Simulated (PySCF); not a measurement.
# Ways to converge the SCF of Li2

Aim: find out which solver settings change the answer for Li2.

Program: PySCF 2.14.0. Level of theory: method and basis as typed in the scripts. These are calculated values, not measurements.

### 1 Starting geometry

Li2: 2 atoms, charge 0, spin multiplicity 1.

No contacts short enough for the rule that draws bonds.

### 2 The run that the others are compared with

The input, input.py:

```python
from pyscf import gto, dft
from pyscf.hessian import thermo

mol = gto.M(
    atom='Li 0 0 0; Li 0 0 2.57',
    basis='jorge-dzp',
    charge=0,
    spin=0,
    symmetry=True,
    verbose=3,
)
mf = dft.RKS(mol, xc='b3lyp5')
mf = mf.density_fit(auxbasis='def2-universal-jkfit')
mf.kernel()
hess = mf.Hessian().kernel()
print('wavenumber (cm^-1) =', thermo.harmonic_analysis(mol, hess)['freq_wavenumber'].round(1))
mf.dip_moment()
print('orbital energies (hartree):', mf.mo_energy[..., max(0, mol.nelec[1]-3):mol.nelec[0]+3].round(4))
```

Started as:

```sh
$ OMP_NUM_THREADS=1 python input.py
```

The log of this run is left out.

In short: E(SCF) = -14.993805 Eh, μ = 0.00 D, wavenumbers 394 cm⁻¹.

The bond length is a typed value, not an optimised one, so the wavenumber is not that of the minimum.

### 3 Convergence threshold 0.001 hartree

Edit 1 changes convergence threshold: default → 0.001 hartree.

Changes to input.py since step 2:

```diff
@@ -13,2 +13,3 @@
 mf = mf.density_fit(auxbasis='def2-universal-jkfit')
+mf.conv_tol = 0.001
 mf.kernel()
```

Started as:

```sh
$ OMP_NUM_THREADS=1 python input.py
```

What it wrote:

```text
converged SCF energy = -14.9938052700136
wavenumber (cm^-1) = [394.5]
Dipole moment(X, Y, Z, Debye):  0.00000,  0.00000, -0.00000
orbital energies (hartree): [-2.     -1.9994 -0.1322 -0.0488 -0.0296 -0.0296]
```

It took 2.4 s on 1 thread of Arm Neoverse V2, shared host.

Result: E(SCF) = -14.993805 Eh (no change), μ = 0.00 D, wavenumbers 394 cm⁻¹.

### 4 Level shift 0.5 hartree

Edit 2 changes level shift: none → 0.5 hartree.

Changes to input.py since step 2:

```diff
@@ -13,2 +13,3 @@
 mf = mf.density_fit(auxbasis='def2-universal-jkfit')
+mf.level_shift = 0.5
 mf.kernel()
```

Started as:

```sh
$ OMP_NUM_THREADS=1 python input.py
```

What it wrote:

```text
converged SCF energy = -14.993805338271
wavenumber (cm^-1) = [394.2]
Dipole moment(X, Y, Z, Debye):  0.00000,  0.00000, -0.00000
orbital energies (hartree): [-2.0004 -1.9999 -0.1324 -0.0488 -0.0298 -0.0298]
```

Wall time 3.4 s (1 thread of Arm Neoverse V2, shared host).

Outcome: E(SCF) = -14.993805 Eh (no change), μ = 0.00 D, wavenumbers 394 cm⁻¹.

### 5 Level shift 0.1 hartree

Edit 3 changes level shift: none → 0.1 hartree.

Changes to input.py since step 2:

```diff
@@ -13,2 +13,3 @@
 mf = mf.density_fit(auxbasis='def2-universal-jkfit')
+mf.level_shift = 0.1
 mf.kernel()
```

Started as:

```sh
$ OMP_NUM_THREADS=1 python input.py
```

What it wrote:

```text
converged SCF energy = -14.9938053384668
wavenumber (cm^-1) = [394.2]
Dipole moment(X, Y, Z, Debye):  0.00000,  0.00000, -0.00000
orbital energies (hartree): [-2.0004 -1.9999 -0.1324 -0.0488 -0.0298 -0.0298]
```

Wall time 2.7 s (1 thread of Arm Neoverse V2, shared host).

Result: E(SCF) = -14.993805 Eh (no change), μ = 0.00 D, wavenumbers 394 cm⁻¹.

### 6 Side by side

```csv
run,E(SCF) (hartree),from base (eV),gap (eV),after the SCF
base,-14.993805,0,2.27,highest mode 394 cm⁻¹
convergence threshold 0.001 hartree,-14.993805,0.0000,2.27,highest mode 394 cm⁻¹
level shift 0.5 hartree,-14.993805,0.0000,2.27,highest mode 394 cm⁻¹
level shift 0.1 hartree,-14.993805,0.0000,2.27,highest mode 394 cm⁻¹
```

Wall time on 1 thread of Arm Neoverse V2, shared host, start-up included: base 2.6 s; convergence threshold 0.001 hartree 2.4 s; level shift 0.5 hartree 3.4 s; level shift 0.1 hartree 2.7 s.

What this shows: No change of the SCF energy comes from convergence threshold 0.001 hartree or level shift 0.5 hartree or level shift 0.1 hartree.
